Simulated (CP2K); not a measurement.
**GFN1-xTB run of C4H6S (2,5-dihydrothiophene)**

What is the energy difference between two shapes of C4H6S (2,5-dihydrothiophene) at GFN1-xTB? 

Program for the calculation: CP2K 2026.2.

3 further runs of the same task are left out: 2 that didn't finish, 1 set aside as unsound or not needed.

## Step 1: The system as given

C4H6S has 11 atoms, charge 0, and is taken as a singlet. SMILES: `C1=CCSC1`. The coordinates come from a GFN2-xTB relaxation. This is one conformer, not always the lowest.

Bond lengths: C1–C2 1.320 Å, C2–C3 1.490 Å, C3–S4 1.831 Å, C1–C5 1.490 Å, S4–C5 1.831 Å, C1–H6 1.078 Å, C2–H7 1.078 Å, C3–H8 1.092 Å, C3–H9 1.092 Å, C5–H10 1.092 Å, C5–H11 1.092 Å. Some angles: C1–C2–C3 117.1°, C2–C1–C5 117.1°, C2–C3–S4 105.9°, C3–S4–C5 94.0°, C1–C5–S4 105.9°, C1–C2–H7 124.5°, C3–C2–H7 118.4°, C2–C1–H6 124.5°, C5–C1–H6 118.3°, C2–C3–H8 112.2°.

## Step 2: Energy and gradient at GFN1-xTB

File gas.inp:

```
&GLOBAL
    PROJECT gas
    RUN_TYPE ENERGY_FORCE
    PRINT_LEVEL MEDIUM
&END GLOBAL
&FORCE_EVAL
    METHOD QS
    &DFT
        CHARGE 0
        MULTIPLICITY 1
        &QS
            METHOD XTB
            EPS_DEFAULT 1.0E-10
            &XTB
                GFN_TYPE 1
                CHECK_ATOMIC_CHARGES F
            &END XTB
        &END QS
        &POISSON
            PERIODIC NONE
            POISSON_SOLVER ANALYTIC
        &END POISSON
        &SCF
            SCF_GUESS ATOMIC
            EPS_SCF 1.0E-06
            MAX_SCF 50
            &OT ON
                MINIMIZER DIIS
                PRECONDITIONER FULL_SINGLE_INVERSE
            &END OT
            &OUTER_SCF
                EPS_SCF 1.0E-06
                MAX_SCF 8
            &END OUTER_SCF
        &END SCF
        &PRINT
            &MOMENTS
                PERIODIC F
                REFERENCE COM
                MAX_MOMENT 1
            &END MOMENTS
            &MO_CUBES
                NLUMO 3
                NHOMO -1
                WRITE_CUBE F
            &END MO_CUBES
            &HIRSHFELD OFF
            &END HIRSHFELD
        &END PRINT
    &END DFT
    &SUBSYS
        &CELL
            ABC [angstrom] 10.1 11.8 12
            PERIODIC NONE
        &END CELL
        &COORD
            C      0.300400     1.013430    -0.194080
            C      0.413470     0.336620     0.933300
            C     -0.085890    -1.066830     0.936190
            S     -0.722150    -1.375050    -0.753070
            C     -0.315240     0.307030    -1.352000
            H      0.621340     2.033510    -0.328830
            H      0.838900     0.730890     1.841660
            H      0.706840    -1.785750     1.152990
            H     -0.897250    -1.213020     1.651940
            H      0.371590     0.225350    -2.196820
            H     -1.232020     0.793820    -1.691280
        &END COORD
        &TOPOLOGY
            &CENTER_COORDINATES
            &END CENTER_COORDINATES
        &END TOPOLOGY
    &END SUBSYS
    &PRINT
        &FORCES ON
        &END FORCES
    &END PRINT
&END FORCE_EVAL
```

Started as:

```bash
OMP_NUM_THREADS=1 cp2k.psmp -i gas.inp > gas.out 2>&1
```

The program printed:

```text
CP2K| version string:                                       CP2K version 2026.2
[...]
 GLOBAL| Method name                                                        CP2K
[...]
 GLOBAL| Run type                                                   ENERGY_FORCE
[...]
                             - Atoms:                                         11
[...]
                             - Spherical basis functions:                     37
[...]
 Number of electrons:                                                         28
[...]
     1 OT DIIS     0.80E-01    0.0     0.03504694       -15.3406427411 -1.53E+01
[...]
    11 OT DIIS     0.80E-01    0.0     0.00000084       -15.3607646554 -2.10E-10
  *** SCF run converged in    11 steps ***
[...]
 TB_DIPOLE| Moment [Debye]          0.38515926       0.73574669       0.40321862
 TB_DIPOLE| Derivative [a.u.]       0.00000000       0.00000000       0.00000000
[...]
 ENERGY| Total FORCE_EVAL ( QS ) energy [hartree]            -15.360764655396073
 FORCES| Atomic forces [hartree/bohr]
 FORCES|   Atom     x               y               z               |f|
 FORCES|      1 -3.72119673E-04  1.29943946E-03 -2.55859335E-03   2.89368552E-03
 FORCES|      2  1.25252430E-04 -1.65008162E-03  2.26291208E-03   2.80343158E-03
 FORCES|      3 -3.68917909E-03 -4.05819240E-03 -7.26824002E-03   9.10528862E-03
 FORCES|      4  1.76404410E-03  3.37745096E-03  1.82578977E-03   4.22522601E-03
 FORCES|      5 -3.01428163E-03 -8.65504004E-03  2.51360557E-04   9.16835830E-03
 FORCES|      6  1.36460803E-03  3.78055006E-03  7.82395441E-05   4.02005413E-03
 FORCES|      7  1.68783308E-03  1.93777896E-03  3.13925626E-03   4.05693205E-03
 FORCES|      8  1.01485331E-03  1.53565743E-04  1.62749751E-03   1.92412521E-03
 FORCES|      9  2.27687794E-04  3.66952275E-04  1.98354551E-03   2.03001195E-03
 FORCES|     10  7.93638752E-04  1.60491536E-03 -8.23119024E-04   1.97056862E-03
 FORCES|     11  9.76629022E-05  1.84266123E-03 -5.18648859E-04   1.91675118E-03
 FORCES| Sum     4.45729066E-16 -2.98372438E-16  1.33248447E-16
 FORCES| Total atomic force                                       5.52680432E-16
[...]
```

Wall time 1.4 s (1 thread of Intel Xeon Platinum 8375C at 2.90GHz (Ice Lake), shared host); peak memory 0.19 GiB.

## Step 3: The distorted shape

File run.inp:

```
&FORCE_EVAL
 METHOD Quickstep
 &DFT
  CHARGE 0
  MULTIPLICITY 1
  &QS
   METHOD XTB
   EPS_DEFAULT 1.0E-10
   &XTB
    GFN_TYPE 1
    CHECK_ATOMIC_CHARGES F
   &END XTB
  &END QS
  &POISSON
   PERIODIC NONE
   POISSON_SOLVER ANALYTIC
  &END POISSON
  &SCF
   SCF_GUESS ATOMIC
   EPS_SCF 1.0E-06
   MAX_SCF 50
   &OT ON
    MINIMIZER DIIS
    PRECONDITIONER FULL_SINGLE_INVERSE
   &END OT
   &OUTER_SCF
    EPS_SCF 1.0E-06
    MAX_SCF 8
   &END OUTER_SCF
  &END SCF
  &PRINT
   &MOMENTS
    PERIODIC F
    REFERENCE COM
    MAX_MOMENT 1
   &END MOMENTS
   &MO_CUBES
    NLUMO 3
    NHOMO -1
    WRITE_CUBE F
   &END MO_CUBES
   &HIRSHFELD OFF
   &END HIRSHFELD
  &END PRINT
 &END DFT
 ! structure
 &SUBSYS
  ! vacuum box
  &CELL
   ABC [angstrom] 10.1 11.8 12
   PERIODIC NONE
  &END CELL
  &COORD
   C      0.300400     1.013430    -0.194080
   C      0.413470     0.336620     0.933300
   C      0.041368    -1.005183     1.274057
   S     -0.722150    -1.375050    -0.753070
   C     -0.315240     0.307030    -1.352000
   H      0.621340     2.033510    -0.328830
   H      0.838900     0.730890     1.841660
   H      0.706840    -1.785750     1.152990
   H     -0.897250    -1.213020     1.651940
   H      0.371590     0.225350    -2.196820
   H     -1.232020     0.793820    -1.691280
  &END COORD
  &TOPOLOGY
   &CENTER_COORDINATES
   &END CENTER_COORDINATES
  &END TOPOLOGY
 &END SUBSYS
 &PRINT
  &FORCES ON
  &END FORCES
 &END PRINT
&END FORCE_EVAL

&GLOBAL
 PROJECT run
 RUN_TYPE ENERGY_FORCE
 PRINT_LEVEL MEDIUM
&END GLOBAL
```

Started as:

```bash
OMP_NUM_THREADS=1 cp2k.psmp run.inp > run.out
```

The program printed:

```text
CP2K| version string:                                       CP2K version 2026.2
[...]
 GLOBAL| Method name                                                        CP2K
[...]
 GLOBAL| Run type                                                   ENERGY_FORCE
[...]
                             - Atoms:                                         11
[...]
                             - Spherical basis functions:                     37
[...]
 Number of electrons:                                                         28
[...]
     1 OT DIIS     0.80E-01    0.0     0.06790997       -15.2505496772 -1.53E+01
[...]
    15 OT DIIS     0.80E-01    0.0     0.00000097       -15.3020531466 -1.13E-10
  *** SCF run converged in    15 steps ***
[...]
 TB_DIPOLE| Moment [Debye]          0.50112599       0.83731820       0.65984542
 TB_DIPOLE| Derivative [a.u.]       0.00000000       0.00000000       0.00000000
[...]
 ENERGY| Total FORCE_EVAL ( QS ) energy [hartree]            -15.302053146619746
 FORCES| Atomic forces [hartree/bohr]
 FORCES|   Atom     x               y               z               |f|
 FORCES|      1 -2.95552179E-03 -7.47114365E-03 -8.27259065E-04   8.07697060E-03
 FORCES|      2  1.86480604E-02  2.53285304E-02  3.07895014E-02   4.40145204E-02
 FORCES|      3 -3.85529890E-02 -8.41533221E-03 -1.13713086E-01   1.20365347E-01
 FORCES|      4  1.37192084E-02  7.21187478E-03  3.59223190E-02   3.91234050E-02
 FORCES|      5 -4.95042938E-03 -1.56393110E-02  2.00362715E-03   1.65260195E-02
 FORCES|      6  1.72358860E-03  3.32248832E-03  1.71077483E-03   4.11539024E-03
 FORCES|      7  8.48211170E-03  2.08230837E-02  3.29258381E-03   2.27241752E-02
 FORCES|      8  2.99489535E-02 -2.46593065E-02  1.14831605E-02   4.04584254E-02
 FORCES|      9 -2.74551267E-02 -4.18935221E-03  2.93681623E-02   4.04205840E-02
 FORCES|     10  1.30878997E-03  1.63296129E-03 -2.47903780E-04   2.10735617E-03
 FORCES|     11  8.33543711E-05  2.05550709E-03  2.18120057E-04   2.06872756E-03
 FORCES| Sum     1.73553663E-16 -1.17093835E-17 -7.51812891E-16
 FORCES| Total atomic force                                       7.71673900E-16
[...]
```

Run time: 1.6 s. Hardware: 1 thread of Intel Xeon Platinum 8375C at 2.90GHz (Ice Lake), shared host; peak memory 0.2 GiB.

## Step 4: Results

Level: GFN1-xTB.

| quantity | value |
| --- | --- |
| first shape: total energy | -15.36076 Eh |
| first shape: dipole moment (from atomic charges alone) | 0.92 D |
| first shape: HOMO energy | -10.43 eV |
| first shape: dispersion energy | -10.87 kJ/mol |
| first shape: largest force on an atom | 0.471 eV/Å |
| distorted shape: total energy | -15.30205 Eh |
| distorted shape: dipole moment (from atomic charges alone) | 1.18 D |
| distorted shape: HOMO energy | -10.35 eV |
| distorted shape: dispersion energy | -10.86 kJ/mol |
| distorted shape: largest force on an atom | 6.189 eV/Å |
| energy change with the atoms displaced | 1.598 eV |

What this shows: With the atoms displaced the energy rises by 1.60 eV (154 kJ/mol). The first shape isn't relaxed at this level, so the change isn't measured from a minimum. The largest force (first shape) is 0.47 eV/Å: the shape isn't a stationary point for this species at this level. The dipole (first shape) comes from point charges on the atoms alone, without atomic dipoles, so it is partial. The dipole (distorted shape) comes from point charges on the atoms alone, without atomic dipoles, so it is partial.
